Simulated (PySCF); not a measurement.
Compound: C3H4F2.
SMILES with atom numbers: `[CH3:1]/[C:2]([F:3])=[CH:4]\[F:5]` (hydrogens: H6, H7, H8 on C1; H9 on C4)

Method: PBE0-D3(BJ)/def2-SVP geometry optimisation, gas phase (PySCF 2.14.0).

Task: Give the optimised bond lengths and angles.

Result: 
| bond | length (bohr) |
| --- | --- |
| C1–C2 | 2.797 |
| C2–F3 | 2.529 |
| C2=C4 | 2.519 |
| C4–F5 | 2.520 |
| C1–H6, C1–H7, C1–H8 | 2.079 |
| C4–H9 | 2.064 |

Bonds in one row agree within 0.02 bohr and their mean is given. A selection of angles:
| angle | degrees |
| --- | --- |
| C2–C1–H6 | 110.5 |
| H6–C1–H7 | 109.0 |
| H6–C1–H8 | 107.5 |
| C1–C2–F3 | 115.0 |
| C1–C2–C4 | 127.1 |
| F3–C2–C4 | 117.9 |
| C2–C4–F5 | 121.1 |
| C2–C4–H9 | 123.8 |
| F5–C4–H9 | 115.1 |

Torsions: C1–C2–C4–F5 0° (synperiplanar).

Of the pairs four or more bonds apart, F5···H7 is among the closest relative to their van der Waals radii: 2.51 Å, 94 % of the sum of Bondi's values. The 5 heavy atoms lie in one plane (0.000 Å rms). The 2 C–C bonds span 1.333 Å (C2=C4, drawn double) to 1.480 Å (C1–C2, drawn single), a spread of 0.147 Å.

Point group: Cs (every atom within 0.08 Å of its image). Whether it is a minimum is left open (no frequencies).

On Arm Neoverse V1, one thread (shared host), this took 24 s of wall time and 0.38 GiB of memory at its peak. These figures are those of the optimisation.
